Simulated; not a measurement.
One composition, many first guesses: SiH4. Multiplicity 1 throughout.

Method: frozen-core CCSD(T)/def2-TZVP, restricted as run.

```
                                          start                                                                                                         first stationary point          final structure  point group  ΔE (kcal/mol)
-  --------------------------------------------  -----------------------------------------------------------------------------------------------------------------------------  -----------------------  -----------  -------------
A                        trigonal monopyramidal                                                                                                                        minimum  same bonds, tetrahedral           Td            0.0
B  square pyramidal with the centre at the apex                                                                                                                        minimum  same bonds, tetrahedral           Td            0.0
C                                 square planar  first-order saddle (D4h; square planar; against the end: H–Si 1.53 against 1.48 Å; sorted bond angles differing by up to 71°)  same bonds, tetrahedral           Td            0.0
D                                   tetrahedral                                                                                                                        minimum  same bonds, tetrahedral           Td            0.0
E                                        seesaw                                                                                                                        minimum  same bonds, tetrahedral           Td            0.0
```

A symmetric start tends to keep its symmetry and may stop on a saddle point; such points were followed down their imaginary modes. Start B did not keep its symmetry: the computed forces broke its fourfold axis in the very first step, which let it reach the tetrahedron directly. ΔE is the electronic energy of the final structure above the lowest one found. Bonds are judged by distance (1.2 times the sum of covalent radii, 1.32 for bridging hydrogen, 1.5 where pieces are held stiffly; atoms across a flat four-ring of two O, N, S or halogen bridges, and doubly bridged s-block atoms, are not joined). These are local relaxations, not a global search.
